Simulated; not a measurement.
Compare A (`C=C=C(C)C`) with its isomer B (`C=CCC=C`).

Isolated molecules relaxed with PBE0-D4/def2-TZVP; ΔE leaves out vibrations. CCSD(T)/CBS adds triple-zeta CCSD(T) − MP2 to the extrapolated MP2 energy (def2 sets, frozen cores). Functionals use def2-TZVPP. B3LYP here is the variant with VWN-RPA as its local correlation; programs differ in this. One conformer a species, not always the lowest.

Question: Which is lower in electronic energy at CCSD(T)/CBS, and by how much? (An estimate is asked.)

Answer: the program gave: B, by 6.3 kcal/mol.

Question: Give E(B) − E(A) in kcal/mol with MP2/def2-TZVPP, B2PLYP, B3LYP, CCSD(T)/def2-TZVPP, BLYP-D4, PBE-D4, CCSD(T)/def2-SVP. (An estimate is asked.)

Answer: the program gave: MP2/def2-TZVPP -5.4, B2PLYP -4.8, B3LYP -3.9, CCSD(T)/def2-TZVPP -6.2, BLYP-D4 -3.2, PBE-D4 -2.3, CCSD(T)/def2-SVP -5.9. None reverses the order clearly.

Question: Does the order hold for the free energy at 298.15 K (harmonic terms from PBE0-D4)? (Best estimate.)

Answer: Computed: Yes: G(B) − G(A) = -5.6 kcal/mol, for one conformer each.

Largest T1 diagnostic: 0.011.

From PBE to PBE0 (25 % exact exchange), in def2-TZVPP and without D4, E(B) − E(A) moves by −1.1 kcal/mol. Leaving LDA and LC-ωPBE aside and taking each functional with its dispersion term where it has one, the values, not all of them listed here, spread over 3.1 kcal/mol, from BHLYP-D4 to PBE-D4. LDA lies +0.9 kcal/mol from PBE without D4.

Wall times of runs on species here (13 atoms): BLYP-D4/def2-TZVPP single point (2 runs), 1.8 to 2.2 s each; PBE0-D4/def2-TZVPP single point (2 runs), 2.4 to 2.9 s each; CCSD(T)/def2-SVP single point (2 runs), 4.9 to 6.5 s each; PBE0-D4/def2-TZVP vibrational analysis (2 runs), 2.6 to 2.8 min each. They ran on 4 threads of AMD EPYC 7R43 or Arm Neoverse V1. The hosts were shared, and the program was a development build.
